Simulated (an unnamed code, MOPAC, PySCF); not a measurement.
Quantity: vertical ionisation energy (energy after one electron is removed minus that of the parent at the parent's geometry), in eV, for 12 gas-phase cases. Each level is set beside frozen-core CCSD(T)/cc-pVTZ (unnamed code) at the same geometry; that level has limits of its own, so these are differences and not errors against nature. The cases were drawn at random from main-group species without core potentials whose T1 diagnostic is under 0.02 (0.04 for open shells) and whose DFT solution showed no instability where it was tested. HF, MP2 and DFT values come from PySCF or the unnamed code, semi-empirical ones (differences of heats of formation) from MOPAC.

```
case                                       reference level  PBE-D3(BJ)/def2-TZVP
-----------------------------------------  ---------------  --------------------
`O=C[SiH2][SiH3]` (O–C–Si–Si torsion 94°)             9.30                  8.95
`B=C=BB`                                              9.64                  9.62
`BNCN`                                                9.89                  9.34
`C1=[SiH]CC1`                                         8.07                  7.94
`C#CC[SiH3]`                                          9.89                  9.48
`N`                                                  10.86                 10.98
`CC([SiH3])[SiH3]`                                   10.43                  9.90
`CC[SiH2][SiH3]` (C–C–Si–Si torsion 60°)             10.08                  9.60
`CN(C)C`                                              8.33                  8.14
`O=C=[SiH][SiH3]`                                     8.65                  8.68
`[SiH3]CC[SiH3]` (Si–C–C–Si torsion 180°)            10.15                  9.62
`CC#N`                                               12.43                 12.08
```

```json
[
 {"level": "B3LYP-D3(BJ)/def2-TZVP", "cases": "4", "mean signed difference": "-0.095", "mean absolute difference": "0.180", "largest": "-0.261"},
 {"level": "PBE-D3(BJ)/def2-TZVP", "cases": "12", "mean signed difference": "-0.281", "mean absolute difference": "0.307", "largest": "-0.54"},
 {"level": "TPSSh-D3(BJ)/def2-TZVP", "cases": "5", "mean signed difference": "-0.269", "mean absolute difference": "0.276", "largest": "-0.409"},
 {"level": "frozen-core MP2/cc-pVTZ", "cases": "12", "mean signed difference": "+0.176", "mean absolute difference": "0.183", "largest": "+0.52"},
 {"level": "B3LYP/6-31G*", "cases": "12", "mean signed difference": "-0.275", "mean absolute difference": "0.280", "largest": "-0.49"},
 {"level": "PBE/6-31G*", "cases": "11", "mean signed difference": "-0.386", "mean absolute difference": "0.386", "largest": "-0.61"},
 {"level": "SVWN5/6-31G*", "cases": "11", "mean signed difference": "-0.263", "mean absolute difference": "0.319", "largest": "-0.66"},
 {"level": "minus the HOMO energy of AM1", "cases": "12", "mean signed difference": "+0.196", "mean absolute difference": "0.46", "largest": "+0.84"},
 {"level": "minus the HOMO energy of B3LYP-D3(BJ)/def2-TZVP", "cases": "4", "mean signed difference": "-2.98", "mean absolute difference": "2.98", "largest": "-3.41"},
 {"level": "minus the HOMO energy of B3LYP/6-31G*", "cases": "12", "mean signed difference": "-2.84", "mean absolute difference": "2.84", "largest": "-3.95"},
 {"level": "minus the HOMO energy of HF/3-21G", "cases": "12", "mean signed difference": "+0.354", "mean absolute difference": "0.46", "largest": "+1.05"},
 {"level": "minus the HOMO energy of HF/6-31G*", "cases": "12", "mean signed difference": "+0.406", "mean absolute difference": "0.56", "largest": "+1.16"},
 {"level": "minus the HOMO energy of HF/STO-3G", "cases": "12", "mean signed difference": "-1.72", "mean absolute difference": "1.72", "largest": "-3.34"},
 {"level": "minus the HOMO energy of PBE-D3(BJ)/def2-TZVP", "cases": "12", "mean signed difference": "-3.58", "mean absolute difference": "3.58", "largest": "-4.78"},
 {"level": "minus the HOMO energy of PM3", "cases": "12", "mean signed difference": "-0.016", "mean absolute difference": "0.394", "largest": "+1.21"},
 {"level": "minus the HOMO energy of PM6", "cases": "12", "mean signed difference": "-0.430", "mean absolute difference": "0.52", "largest": "-1.33"},
 {"level": "minus the HOMO energy of PM7", "cases": "12", "mean signed difference": "+0.211", "mean absolute difference": "0.314", "largest": "+0.87"},
 {"level": "minus the HOMO energy of SVWN5/6-31G*", "cases": "12", "mean signed difference": "-3.79", "mean absolute difference": "3.79", "largest": "-5.38"},
 {"level": "minus the HOMO energy of TPSSh-D3(BJ)/def2-TZVP", "cases": "5", "mean signed difference": "-2.71", "mean absolute difference": "2.71", "largest": "-3.00"},
 {"level": "HF/6-31G*", "cases": "12", "mean signed difference": "-1.21", "mean absolute difference": "1.21", "largest": "-1.97"},
 {"level": "HF/cc-pVTZ", "cases": "12", "mean signed difference": "-1.21", "mean absolute difference": "1.21", "largest": "-1.80"}
]
```

PBE-D3(BJ)/def2-TZVP lies farthest off for `BNCN` (-0.54 eV); `[SiH3]CC[SiH3]` (Si–C–C–Si torsion 180°) (-0.53 eV); `CC([SiH3])[SiH3]` (-0.52 eV). It lies closest for `B=C=BB` (-0.017 eV); `O=C=[SiH][SiH3]` (+0.032 eV); `N` (+0.120 eV).
